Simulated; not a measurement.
Input file:

```yaml
crystal:
  periodic: [false, false, false]
  atoms:
    - {symbol: W, position_ang: [0.000000, 0.000000, 0.000000]}
    - {symbol: H, position_ang: [0.000000, 0.000000, 1.712600]}
basis:
  gaussian: {orbitals: def2-TZVPP}
magnetization: {spin_polarized: false, initial_magnetization: 5}
correlation: {active_space: {ras: {orbitals: [5, 5, 60], electrons: 15, max_holes: 2, max_particles: 2}, fixed_orbitals: true}}
```

```sh
$ dft run in.yaml --threads 1 --pin off --events-out ev --progress --plain --max-ram 2393MiB
```

**Question.** Roughly how long does this take on 1 thread of Arm Neoverse V2, shared host, and how much host memory?

**Answer.** 2.1 min wall and 0.45 GiB.

```
441 factors; integrals over basis functions are off by at most 1.4e-3 eV
mean field evaluation 1: about -1819.7280 eV, gradient 1.1e1 eV
mean field evaluation 2: about -1819.7275 eV, gradient 1.1e1 eV
mean field evaluation 4: about -1820.8025 eV, gradient 1.7e0 eV
mean field evaluation 8: about -1820.8573 eV, gradient 3.3e-1 eV
mean field evaluation 16: about -1820.8589 eV, gradient 1.7e-6 eV
mean field evaluation 32: about -1820.8440 eV, gradient 5.1e-1 eV
mean field -1820.85885621 eV, -66.9153287432 hartree, gradient 1.7e-6 eV, S^2 8.750000; 5 other end points of the search recorded, 0 dependent functions left out
reference -1820.85885621 eV, -66.9153287432 hartree; 10, 5 occupied and 60, 65 virtual orbitals, 441 factors
state -1829.64918249 eV, -67.2383672759 hartree
Total energy: -1829.64918249 eV, -67.2383672759 hartree
```

Natural occupations: 1.9948 1.9838 1.9836 1.9836 1.9587 0.9910 0.9910 0.9908 0.9908 0.9898 0.0254 0.0093 0.0093 0.0074 0.0074 0.0071 0.0068 0.0064 0.0064 0.0056 0.0056 0.0056 0.0056 0.0051.
